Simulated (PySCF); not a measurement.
# C4H5F: the cost of one run

The runs use PySCF 2.14.0, with density-fitted response routines of our own; the level of theory stands in each step. All values are computed, except where a source is named. Atoms count from 0, in the outputs and in this text.

### 1 Starting geometry

10 atoms, charge 0, multiplicity 1; geometry from: GFN2-xTB. The atoms were then displaced at random by about 0.01 Å, so the start is not that level's minimum.

Bonds of the start (Å): C0–C1 1.31, C1–C2 1.31, C2–C3 1.46, C3–F4 1.40, C0–H5 1.09, C0–H6 1.06, C2–H7 1.07, C3–H8 1.10, C3–H9 1.09.

### 2 Relaxing the molecule at PBE0-D3(BJ)/def2-SVP

Job settings and geometry (Å):

```
{"job": {"xc": "PBE0", "basis": "def2-SVP", "d3": "d3bj", "grid": 1, "shake": 0.01, "kind": "geom"}, "charge": 0, "multiplicity": 1}
C      2.087200     0.368840    -0.077410
C      0.874040    -0.107380    -0.203630
C     -0.338680    -0.584790    -0.342760
C     -1.510930     0.081700     0.218330
F     -2.240750    -0.801230     1.019880
H      2.474140     1.073450    -0.818200
H      2.711510     0.142380     0.753020
H     -0.473720    -1.513130    -0.853540
H     -2.237680     0.371600    -0.561030
H     -1.294690     0.947630     0.844290
```

Run with:

```bash
$ OMP_NUM_THREADS=1 python probes_run.py task.json out
```

This one command runs all jobs of the session in turn.

Q: Estimate the wall time and peak memory of this first job on 1 thread of Arm Neoverse V2, shared host.

About 14 s, with a peak of 0.38 GiB.
